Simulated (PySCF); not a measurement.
Gas-phase reaction: (CH3)3SiH + C4H6 (cyclic) ⇌ H2CSiH2 + 2 C3H6 (cyclic)

Method: PySCF energies plus ideal-gas RRHO corrections (1 bar). † marks an energy on the PBE0/def2-TZVP geometry and frequencies. MP2 freezes the core. All species are closed-shell singlets. B3LYP is the form with VWN-RPA correlation. H2CSiH2: computed as isolated molecules; such fragments, hydroxides, amides, oligomers or adducts are transient or little studied in the gas. MP2 isn't extrapolated to the basis-set limit.

HF/def2-TZVP† gives ΔH°(298 K) = 283 kJ.

Task: What do B3LYP/def2-TZVP†, MP2/def2-SVP†, r2SCAN/def2-TZVP† give?

Result: B3LYP/def2-TZVP†: 267 kJ; MP2/def2-SVP†: 268 kJ; r2SCAN/def2-TZVP†: 281 kJ. For scale, ΔH°(298 K) is 283 kJ at this level, 290 kJ at ωB97M-V/def2-TZVP†, and runs from 140 to 290 kJ over the 18 levels computed.
